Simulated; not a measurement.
Chalcopyrite CdSnP2 was calculated with r²SCAN-D4 (PAW).

Run with plane-wave cutoff 560 eV, 8×8×8 k mesh, Fermi–Dirac smearing 0.01 eV, scalar-relativistic PAW data made under PBE.

Computed points:

```csv
V (Å³/atom),E − E_lowest (meV/atom),P (GPa)
24.233,9.00,2.983
24.738,2.14,1.400
25.243,0.00,-0.016
25.748,2.08,-1.283
26.253,7.94,-2.415
```

Question: Estimate the bulk modulus from the pressures at 24.738 and 25.748 Å³/atom, and compare it with a fit to all energies.

Answer: B = −V dP/dV. Between V = 24.738 and 25.748 Å³/atom, dP/dV = (-1.283 − (1.400))/(25.748 − 24.738) = -2.66 GPa per Å³/atom; at the midpoint 25.243 Å³/atom this gives B ≈ 67.1 GPa. The third-order Birch–Murnaghan fit gives V0 = 25.237 Å³/atom, B0 = 67.0 GPa, B′ = 4.6, which lies within 1 % of that estimate.

Shape and atoms are relaxed at each volume.

Note: the relaxation could not lower the start's symmetry, so the cell can be a saddle point above a distorted one.

Spin–orbit coupling is not included.

Computed values are for the static lattice.
